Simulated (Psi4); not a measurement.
# [C2H2F2]+ (SMILES [CH2+][C](F)F) at U-wB97X-D/jun-cc-pVTZ (density fitting, sweep point 8)

Aim: the vertical ionisation energy of [C2H2F2]+ at U-wB97X-D/jun-cc-pVTZ (density fitting, sweep point 8), from 2 runs. 

The results are computed with Psi4 1.11.

**1. The molecule**

[C2H2F2]+ has 6 atoms, charge +1, and is taken as a doublet. SMILES: `[CH2+][C](F)F`. Geometry: relaxed at GFN2-xTB. This is one conformer, not always the lowest.

Bond lengths: C1–C2 1.388 Å, C2–F3 1.276 Å, C2–F4 1.276 Å, C1–H5 1.090 Å, C1–H6 1.090 Å. Angles: C1–C2–F3 123.4°, C1–C2–F4 123.5°, F3–C2–F4 113.1°, C2–C1–H5 120.5°, C2–C1–H6 120.4°, H5–C1–H6 119.1°.

**2. A single-point energy at U-wB97X-D/jun-cc-pVTZ (density fitting, sweep point 8)**

Contents of input.dat:

```
memory 1.6 GB

molecule system {
  1 2
  C     -0.311240     0.627880    -0.251470
  C      0.269710    -0.543000     0.216990
  F     -0.401710    -1.524620     0.680470
  F      1.529160    -0.747770     0.228470
  H      0.308060     1.437100    -0.637380
  H     -1.393960     0.750410    -0.237080
  symmetry c1
}

set basis jun-cc-pVTZ
set reference uks
set puream true
set scf_type df
set dft_radial_points 99
set dft_spherical_points 590
set maxiter 150

energy_value, wavefunction = energy('wb97x-d', return_wfn=True)
```

Launch:

```
$ psi4 -n 1 input.dat output.dat
```

output.dat:

```text
[...]
  Running in c1 symmetry.
[...]
  Nuclear repulsion =  118.497686943311933
[...]
  Multiplicity = 2
[...]
  Nalpha       = 16
  Nbeta        = 15
[...]
    Number of basis functions: 184
[...]
   @DF-UKS iter   1:  -276.65201615142615   -7.93721e-02   2.27116e-03 ADIIS/DIIS
[...]
   @DF-UKS iter   9:  -276.72601290082423   -6.07199e-08   3.61313e-07 DIIS
[...]
   @S^2 Observed:                7.524502571E-01
[...]
    Orbital Energies [Eh]
    ---------------------
    Alpha Occupied:
       1A    -25.161581     2A    -25.161421     3A    -10.813512
       4A    -10.645867     5A     -1.720531     6A     -1.652852
       7A     -1.206333     8A     -1.043196     9A     -0.981613
      10A     -0.938051    11A     -0.925868    12A     -0.841653
      13A     -0.831791    14A     -0.818088    15A     -0.795325
      16A     -0.674440
    Alpha Virtual:
      17A     -0.237211    18A     -0.119534    19A     -0.079483
      20A     -0.079473    21A     -0.068704    22A     -0.062846
      23A     -0.039415    24A     -0.027547    25A     -0.024581
[...]
  @DF-UKS Final Energy:  -276.72601290082423
   => Energetics <=
    Nuclear Repulsion Energy =            118.4976869433119333
    One-Electron Energy =                -607.4131045673279914
    Two-Electron Energy =                 234.7713163865151955
    DFT Exchange-Correlation Energy =     -22.5809790083950155
    Empirical Dispersion Energy =          -0.0009326549283616
    VV10 Nonlocal Energy =                  0.0000000000000000
    Total Energy =                       -276.7260129008242302
[...]
 Multipole Moments:
 ------------------------------------------------------------------------------------
     Multipole            Electronic (a.u.)      Nuclear  (a.u.)        Total (a.u.)
 ------------------------------------------------------------------------------------
 L = 1.  Multiply by 2.5417464519 to convert [e a0] to [Debye]
 Dipole X            :          1.3829581           -2.0779374           -0.6949793
 Dipole Y            :         -2.7849384            4.1870476            1.4021091
 Dipole Z            :          1.1134314           -1.6742951           -0.5608637
 Magnitude           :                                                    1.6623701
[...]
```

Run time: 53 s. Hardware: 1 thread of Intel Xeon Platinum 8488C (Sapphire Rapids), shared host; peak memory 1.3 GiB.

**3. Singlet [C2H2F2]2+, same level**

Contents of job.in:

```
memory 1600 mb

molecule {
  2 1
  C     -0.311240     0.627880    -0.251470
  C      0.269710    -0.543000     0.216990
  F     -0.401710    -1.524620     0.680470
  F      1.529160    -0.747770     0.228470
  H      0.308060     1.437100    -0.637380
  H     -1.393960     0.750410    -0.237080
  units angstrom
  symmetry c1
}

set {
  basis jun-cc-pVTZ
  puream true
  scf_type df
  dft_radial_points 99
  dft_spherical_points 590
}

result, w = energy("wb97x-d", return_wfn=True)
```

Launch:

```
$ psi4 -n 1 job.in job.out
```

job.out:

```text
[...]
  Running in c1 symmetry.
[...]
  Nuclear repulsion =  118.497686943311933
[...]
  Multiplicity = 1
[...]
  Nalpha       = 15
  Nbeta        = 15
[...]
    Number of basis functions: 184
[...]
   @DF-RKS iter   1:  -275.93500887642205    6.37635e-01   2.17707e-03 DIIS/ADIIS
[...]
   @DF-RKS iter   9:  -276.01695354093522   -2.79607e-08   1.65383e-07 DIIS
[...]
    Orbital Energies [Eh]
    ---------------------
    Doubly Occupied:
       1A    -25.464975     2A    -25.464870     3A    -11.141842
       4A    -11.042364     5A     -2.007743     6A     -1.938868
       7A     -1.534136     8A     -1.327787     9A     -1.268668
      10A     -1.236702    11A     -1.212014    12A     -1.141627
      13A     -1.113323    14A     -1.107392    15A     -1.087618
[...]
  @DF-RKS Final Energy:  -276.01695354093522
   => Energetics <=
    Nuclear Repulsion Energy =            118.4976869433119333
    One-Electron Energy =                -597.5515310649702769
    Two-Electron Energy =                 225.3836627235393451
    DFT Exchange-Correlation Energy =     -22.3458394878878579
    Empirical Dispersion Energy =          -0.0009326549283616
    VV10 Nonlocal Energy =                  0.0000000000000000
    Total Energy =                       -276.0169535409352193
[...]
 Multipole Moments:
 ------------------------------------------------------------------------------------
     Multipole            Electronic (a.u.)      Nuclear  (a.u.)        Total (a.u.)
 ------------------------------------------------------------------------------------
 L = 1.  Multiply by 2.5417464519 to convert [e a0] to [Debye]
 Dipole X            :          0.7827716           -2.0779374           -1.2951658
 Dipole Y            :         -1.5754408            4.1870476            2.6116067
 Dipole Z            :          0.6293649           -1.6742951           -1.0449302
 Magnitude           :                                                    3.0967440
[...]
```

Wall time 34 s (1 thread of Intel Xeon Platinum 8488C (Sapphire Rapids), shared host); peak memory 1.3 GiB.

**4. What came out**

At U-wB97X-D/jun-cc-pVTZ (density fitting, sweep point 8):

```
                                             quantity          value
                      doublet [C2H2F2]+: total energy  -276.72601 Eh
doublet [C2H2F2]+: HOMO energy (highest over α and β)      -18.35 eV
 doublet [C2H2F2]+: LUMO energy (lowest over α and β)      -10.51 eV
                 doublet [C2H2F2]+: dispersion energy   -2.45 kJ/mol
                              doublet [C2H2F2]+: ⟨S²⟩          0.752
                     singlet [C2H2F2]2+: total energy  -276.01695 Eh
                      singlet [C2H2F2]2+: HOMO energy      -29.60 eV
                      singlet [C2H2F2]2+: LUMO energy      -20.11 eV
                    singlet [C2H2F2]2+: HOMO–LUMO gap        9.49 eV
                singlet [C2H2F2]2+: dispersion energy   -2.45 kJ/mol
 vertical ionisation energy (to the singlet dication)      19.294 eV
```

Removing an electron at fixed nuclei costs 19.29 eV (445 kcal/mol). Only the singlet of the ionised species was computed; a triplet could lie lower.
